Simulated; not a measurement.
Geometry (Å), basis def2-QZVPP:
```xyz
2

C      0.00000     0.00000    -0.63014
N      0.00000     0.00000     0.54012
```

Output of a run of the program:

```
WARN dft: RAYON_NUM_THREADS=1 ignored (pool sized by the plan → 1); use --threads N
Functional definition: PBE0
integrals: 0.01 GiB planned
338 factors; their error is unknown
mean field: 0.23 GiB planned
mean field evaluation 1: about -2524.3777 eV, gradient 1.1e1 eV
mean field evaluation 2: about -2523.8198 eV, gradient 2.0e1 eV
mean field evaluation 4: about -2524.6350 eV, gradient 9.3e-1 eV
mean field evaluation 8: about -2524.6400 eV, gradient 1.9e-3 eV
mean field -2524.63998039 eV, -92.7788080169 hartree, gradient 1.5e-5 eV, S^2 0.000000; 0 other end points of the search recorded, 0 dependent functions left out
reference -2524.63999828 eV, -92.7788086742 hartree; 7, 7 occupied and 107, 107 virtual orbitals, 338 factors
Total energy: -2524.63999828 eV, -92.7788086742 hartree
```

Task: Write an input that produces this run.

Result: Several could match; the one computed here: 
```yaml
crystal:
  periodic: [false, false, false]
  atoms:
    - {symbol: C, position_ang: [-0.00000000, -0.00000000, -0.63014053]}
    - {symbol: N, position_ang: [0.00000000, 0.00000000, 0.54012046]}
basis:
  gaussian:
    orbitals: def2-QZVPP.json
hamiltonian:
  xc: {name: PBE0}
total_charge: -1
``` A basis named .json is the Basis Set Exchange file of that set.

Keys are those of the program.
